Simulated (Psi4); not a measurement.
# UHF/6-31G(d,p) (sfX2C, density fitting, Cartesian functions, stability analysis check) run of CH4BN− (SMILES [H]/N=C/[BH2-]), part 2 of 2

Psi4 1.11. Earlier steps stand in the parts before.

### 3 Singlet neutral CH4BN

ch4bn.json

```json
{
 "schema_name": "qcschema_input",
 "schema_version": 1,
 "molecule": {
  "schema_name": "qcschema_molecule",
  "schema_version": 2,
  "symbols": ["B", "C", "N", "H", "H", "H", "H"],
  "geometry": [-1.66938406, 0.64203445, -1.13789859, 0.57098075, 0.06570578, 0.4754173, 1.71846025, -2.17528264, 0.71367397, -2.71090661, -0.89093028, -2.42982875, -2.51048226, 2.76391343, -1.16724603, 1.37386869, 1.67905946, 1.59931301, 3.22746325, -2.0845002, 1.94658798],
  "molecular_charge": 0,
  "molecular_multiplicity": 1,
  "fix_symmetry": "c1"
 },
 "driver": "energy",
 "model": {
  "method": "hf",
  "basis": "6-31G**"
 },
 "keywords": {
  "reference": "uhf",
  "scf_type": "df",
  "stability_analysis": "check",
  "relativistic": "x2c"
 }
}
```

Command:

```sh
$ psi4 --qcschema ch4bn.json -n 1 --memory 1600MB
```

stdout:

```text
Psi4 1.11 release

Relativistic analytic gradients are not implemented yet, re-routing to finite differences.

   => Loading Basis Set <=

    Name: 6-31G**
    Role: ORBITAL
    Keyword: BASIS

         ---------------------------------------------------------
                                   SCF
                              UHF Reference
                        1 Threads,   1525 MiB Core
         ---------------------------------------------------------

  ==> Geometry <==

    Molecular point group: c1
    Full point group: C1

    Geometry (in Bohr), charge = 0, multiplicity = 1:

       Center              X                  Y                   Z               Mass
    ------------   -----------------  -----------------  -----------------  -----------------
         B           -1.959607242384     1.156725028449    -1.213905170864    11.009305360000
         C            0.280757567616     0.580396358449     0.399410719136    12.000000000000
         N            1.428237067616    -1.660592061551     0.637667389136    14.003074004430
         H           -3.001129792384    -0.376239701551    -2.505835330864     1.007825032230
         H           -2.800705442384     3.278604008449    -1.243252610864     1.007825032230
         H            1.083645507616     2.193750038449     1.523306429136     1.007825032230
         H            2.937240067616    -1.569809621551     1.870581399136     1.007825032230

  Running in c1 symmetry.

  Rotational constants: A =      2.10621  B =      0.32834  C =      0.28406 [cm^-1]
  Rotational constants: A =  63142.65813  B =   9843.40907  C =   8515.85917 [MHz]
  Nuclear repulsion =   56.828101009841745

  Charge       = 0
  Multiplicity = 1
  Electrons    = 22
  Nalpha       = 11
  Nbeta        = 11

  ==> Algorithm <==

  SCF Algorithm Type is DF.
  DIIS enabled.
  MOM disabled.
  Fractional occupation disabled.
  Guess Type is SAD.
  Energy threshold   = 1.00e-06
  Density threshold  = 1.00e-06
  Integral threshold = 1.00e-12

  ==> Primary Basis <==

  Basis Set: 6-31G**
    Blend: 6-31G**
    Number of shells: 30
    Number of basis functions: 65
    Number of Cartesian functions: 65
    Spherical Harmonics?: false
    Max angular momentum: 2

   => Loading Basis Set <=

    Name: (6-31G** AUX)
    Role: JKFIT
    Keyword: DF_BASIS_SCF

   => Loading Basis Set <=

    Name: (6-31G** AUX)
    Role: DECON
    Keyword: BASIS_RELATIVISTIC

  ==> Integral Setup <==

  DFHelper Memory: AOs need 0.013 GiB; user supplied 1.118 GiB.
  SCF_SUBTYPE=INCORE selected. In-core MEM_DF algorithm will be used.
  Using in-core AOs.

  ==> MemDFJK: Density-Fitted J/K Matrices <==

    J tasked:                   Yes
    K tasked:                   Yes
    wK tasked:                   No
    Memory [MiB]:              1144
    Algorithm:                 Core
    Schwarz Cutoff:           1E-12
    Mask sparsity (%):       0.9941
    Fitting Condition:        1E-10

   => Auxiliary Basis Set <=

  Basis Set: (6-31G** AUX)
    Blend: CC-PVDZ-JKFIT
    Number of shells: 108
    Number of basis functions: 343
    Number of Cartesian functions: 343
    Spherical Harmonics?: false
    Max angular momentum: 3

 OEINTS: Using relativistic (X2C) overlap, kinetic, and potential integrals.
         ------------------------------------------------------------
         Spin-Free X2C Integrals at the One-Electron Level (SFX2C-1e)
         ------------------------------------------------------------

  ==> X2C Options <==

    Computational Basis: 6-31G**
    X2C Basis: (6-31G** AUX)
    The X2C Hamiltonian will be computed in the X2C Basis

    Comparing only 65 out of 112 elements of H_Dirac

    The 1-norm of |H_X2C - H_Dirac| is: 24.829638473665

    WARNING: The X2C and Dirac Hamiltonians have substatially different eigenvalues!
             This is probably caused by the recontraction of the basis set.

  Minimum eigenvalue in the overlap matrix is 5.3720858765E-03.
  Reciprocal condition number of the overlap matrix is 8.3239046820E-04.
    Using symmetric orthogonalization.

  ==> Pre-Iterations <==

  SCF Guess: Superposition of Atomic Densities via on-the-fly atomic UHF (no occupation information).

   -------------------------
    Irrep   Nso     Nmo
   -------------------------
     A         65      65
   -------------------------
    Total      65      65
   -------------------------

  ==> Iterations <==

                           Total Energy        Delta E     RMS |[F,P]|

   @DF-UHF iter SAD:  -118.20530455812512   -1.18205e+02   0.00000e+00
   @DF-UHF iter   1:  -119.27132302741998   -1.06602e+00   4.14088e-03 DIIS/ADIIS
   @DF-UHF iter   2:  -119.30776631934492   -3.64433e-02   2.19094e-03 DIIS/ADIIS
   @DF-UHF iter   3:  -119.31610583142005   -8.33951e-03   5.83200e-04 DIIS/ADIIS
   @DF-UHF iter   4:  -119.31700920197576   -9.03371e-04   1.88911e-04 DIIS/ADIIS
   @DF-UHF iter   5:  -119.31709750770716   -8.83057e-05   3.76635e-05 DIIS
   @DF-UHF iter   6:  -119.31710469224149   -7.18453e-06   1.92565e-05 DIIS
   @DF-UHF iter   7:  -119.31710680000610   -2.10776e-06   6.79845e-06 DIIS
   @DF-UHF iter   8:  -119.31710713012896   -3.30123e-07   1.31743e-06 DIIS
   @DF-UHF iter   9:  -119.31710714452137   -1.43924e-08   2.58841e-07 DIIS
  Energy and wave function converged.

    Negative totally symmetric eigenvalue detected: -0.057558
    Wavefunction unstable!
    Lowest UHF->UHF stability eigenvalues:
       A -0.057558

    Stability analysis over.

  ==> Post-Iterations <==

   @Spin Contamination Metric:  -3.375077995E-14
   @S^2 Expected:                0.000000000E+00
   @S^2 Observed:               -3.375077995E-14
   @S   Expected:                0.000000000E+00
   @S   Observed:                0.000000000E+00

    Orbital Energies [Eh]
    ---------------------

    Alpha Occupied:

       1A    -15.611512     2A    -11.276622     3A     -7.607913
       4A     -1.188156     5A     -0.865265     6A     -0.673164
       7A     -0.670878     8A     -0.538755     9A     -0.482524
      10A     -0.435507    11A     -0.427249

    Alpha Virtual:

      12A      0.045284    13A      0.219702    14A      0.222489
      15A      0.298087    16A      0.330735    17A      0.354906
      18A      0.359942    19A      0.549985    20A      0.601378
      21A      0.624511    22A      0.651989    23A      0.736048
      24A      0.827562    25A      0.834284    26A      0.943972
      27A      1.025271    28A      1.066781    29A      1.074940
      30A      1.119775    31A      1.152533    32A      1.191592
      33A      1.214485    34A      1.289654    35A      1.402508
      36A      1.416679    37A      1.502935    38A      1.667539
      39A      1.837326    40A      1.865860    41A      1.876855
      42A      1.979791    43A      2.091558    44A      2.175733
      45A      2.234808    46A      2.388493    47A      2.524742
      48A      2.573318    49A      2.604447    50A      2.644751
      51A      2.663129    52A      2.722244    53A      2.796604
      54A      2.903435    55A      2.943600    56A      2.979023
      57A      3.090173    58A      3.289345    59A      3.414512
      60A      3.583177    61A      3.628622    62A      3.838869
      63A      3.902610    64A      4.235199    65A      4.774628

    Beta Occupied:

       1A    -15.611512     2A    -11.276622     3A     -7.607913
       4A     -1.188156     5A     -0.865265     6A     -0.673164
       7A     -0.670878     8A     -0.538755     9A     -0.482524
      10A     -0.435507    11A     -0.427249

    Beta Virtual:

      12A      0.045284    13A      0.219702    14A      0.222489
      15A      0.298087    16A      0.330735    17A      0.354906
      18A      0.359942    19A      0.549985    20A      0.601378
      21A      0.624511    22A      0.651989    23A      0.736048
      24A      0.827562    25A      0.834284    26A      0.943972
      27A      1.025271    28A      1.066781    29A      1.074940
      30A      1.119775    31A      1.152533    32A      1.191592
      33A      1.214485    34A      1.289654    35A      1.402508
      36A      1.416679    37A      1.502935    38A      1.667539
      39A      1.837326    40A      1.865860    41A      1.876855
      42A      1.979791    43A      2.091558    44A      2.175733
      45A      2.234808    46A      2.388493    47A      2.524742
      48A      2.573318    49A      2.604447    50A      2.644751
      51A      2.663129    52A      2.722244    53A      2.796604
      54A      2.903435    55A      2.943600    56A      2.979023
      57A      3.090173    58A      3.289345    59A      3.414512
      60A      3.583177    61A      3.628622    62A      3.838869
      63A      3.902610    64A      4.235199    65A      4.774628

    Final Occupation by Irrep:
              A
    DOCC [    11 ]
    SOCC [     0 ]
    NA   [    11 ]
    NB   [    11 ]

  @DF-UHF Final Energy:  -119.31710714452137

   => Energetics <=

    Nuclear Repulsion Energy =             56.8281010098417454
    One-Electron Energy =                -272.7353205845543584
    Two-Electron Energy =                  96.5901124301912262
    Total Energy =                       -119.3171071445213727

  UHF NO Occupations:
  HONO-2 :    9  A 2.0000000
  HONO-1 :   10  A 2.0000000
  HONO-0 :   11  A 2.0000000
  LUNO+0 :   12  A 0.0000000
  LUNO+1 :   13  A 0.0000000
  LUNO+2 :   14  A 0.0000000
  LUNO+3 :   15  A 0.0000000

Computation Completed

Properties will be evaluated at   0.000000,   0.000000,   0.000000 [a0]

Properties computed using the SCF density matrix

 Multipole Moments:

 ------------------------------------------------------------------------------------
     Multipole            Electronic (a.u.)      Nuclear  (a.u.)        Total (a.u.)
 ------------------------------------------------------------------------------------

 L = 1.  Multiply by 2.5417464519 to convert [e a0] to [Debye]
 Dipole X            :          0.2283405            0.1032190            0.3315595
 Dipole Y            :         -0.5805749            1.1681636            0.5875887
 Dipole Z            :          0.0059804            0.4354101            0.4413905
 Magnitude           :                                                    0.8062368

 ------------------------------------------------------------------------------------

	total time  =          1 seconds =       0.02 minutes

    Psi4 run time: 0:00:01.02
```

The result, in JSON:

```text
{
 "driver": "energy",
 "model": {
  "method": "hf",
  "basis": "6-31G**"
 },
 "success": true,
 "return_result": -119.31710714452137,
 "properties": {
  "calcinfo_nbasis": 65,
  "calcinfo_nmo": 65,
  "calcinfo_nalpha": 11,
  "calcinfo_nbeta": 11,
  "calcinfo_natom": 7,
  "nuclear_repulsion_energy": 56.828101009841745,
  "return_energy": -119.31710714452137,
  "scf_one_electron_energy": -272.73532058455436,
  "scf_two_electron_energy": 96.59011243019123,
  "scf_dipole_moment": [0.3315595403468521, 0.5875886661569234, 0.4413904868241385],
  "scf_total_energy": -119.31710714452137,
  "scf_iterations": 9
 }
}
```

Run time: 2 s. Hardware: 1 thread of Intel Xeon at 2.60GHz (Ice Lake), shared host; peak memory 0.2 GiB.

### 4 Outcome

This closing draws on all 2 parts.

At UHF/6-31G** (sfX2C, density fitting, Cartesian functions, stability analysis check):

```
                                           quantity          value
                       doublet CH4BN−: total energy  -119.31074 Eh
 doublet CH4BN−: HOMO energy (highest over α and β)       -0.69 eV
  doublet CH4BN−: LUMO energy (lowest over α and β)        9.59 eV
                               doublet CH4BN−: ⟨S²⟩          0.851
                singlet neutral CH4BN: total energy  -119.31711 Eh
               singlet neutral CH4BN: dipole moment         2.05 D
                 singlet neutral CH4BN: HOMO energy      -11.63 eV
                 singlet neutral CH4BN: LUMO energy        1.23 eV
               singlet neutral CH4BN: HOMO–LUMO gap       12.86 eV
vertical detachment energy (to the singlet neutral)      -0.173 eV
```

In words: The species is unbound against losing an electron at this level, by 0.17 eV (−16.7 kJ/mol); missing correlation or diffuse functions can give that sign where the real anion is bound. Only the singlet of the ionised species was computed; a triplet could lie lower. ⟨S²⟩ (doublet CH4BN−) is 0.85 where a pure doublet has 0.75: the reference is spin-contaminated. The SCF solution (singlet neutral CH4BN) is unstable: a lower one exists.
